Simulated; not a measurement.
Basis-set series for C3H6ClF, SMILES `CC(C)(F)Cl`. The species carries charge 0 and has multiplicity 1. All single points use the PBE0-D4/def2-TZVP geometry.

| atom | x (Å) | y (Å) | z (Å) |
| --- | --- | --- | --- |
| C1 | 0.246 | -0.972 | 0.829 |
| C2 | -0.158 | 0.387 | 0.321 |
| C3 | -0.152 | 0.530 | -1.178 |
| F4 | -1.422 | 0.663 | 0.778 |
| Cl5 | 0.932 | 1.631 | 1.035 |
| H6 | 1.262 | -1.208 | 0.514 |
| H7 | -0.438 | -1.721 | 0.424 |
| H8 | 0.196 | -0.993 | 1.917 |
| H9 | 0.848 | 0.353 | -1.572 |
| H10 | -0.474 | 1.532 | -1.459 |
| H11 | -0.841 | -0.201 | -1.608 |

```json
{"functional": "PBE0-D4", "basis": "def2-SVP", "functions": "104", "energy (Eh)": "-677.29294", "HOMO (eV)": "-8.42", "LUMO (eV)": "1.21"}
{"functional": "PBE0-D4", "basis": "def2-TZVPP", "functions": "250", "energy (Eh)": "-677.70413", "HOMO (eV)": "-8.59", "LUMO (eV)": "0.72"}
{"functional": "ωB97M-V", "basis": "def2-SVP", "functions": "104", "energy (Eh)": "-677.55715", "HOMO (eV)": "-10.71", "LUMO (eV)": "3.35"}
{"functional": "ωB97M-V", "basis": "def2-TZVPP", "functions": "250", "energy (Eh)": "-677.97723", "HOMO (eV)": "-10.93", "LUMO (eV)": "2.57"}
```

Question: Give the rows for def2-QZVPP. (An estimate is asked.)

Answer: The calculation gave: 
```tsv
functional	basis	functions	energy (Eh)	HOMO (eV)	LUMO (eV)
PBE0-D4	def2-QZVPP	478	-677.72945	-8.64	0.48
ωB97M-V	def2-QZVPP	478	-678.00169	-10.98	1.79
```

Positive LUMOs are unbound and depend on the basis.

Computed with an electronic-structure code.

Wall-clock times of runs on this molecule (11 atoms): PBE0-D4/def2-SVP single point, 1.1 s; wB97M-V/def2-SVP single point, 3.8 s; PBE0-D4/def2-QZVPP single point, 8 s; wB97M-V/def2-TZVPP single point, 11 s; wB97M-V/def2-QZVPP single point, 19 s; PBE0-D4/def2-TZVP vibrational analysis, 2.4 min. They ran on 4 threads of Arm Neoverse V1. The hosts were shared, so the times are rough. The program was a development build.
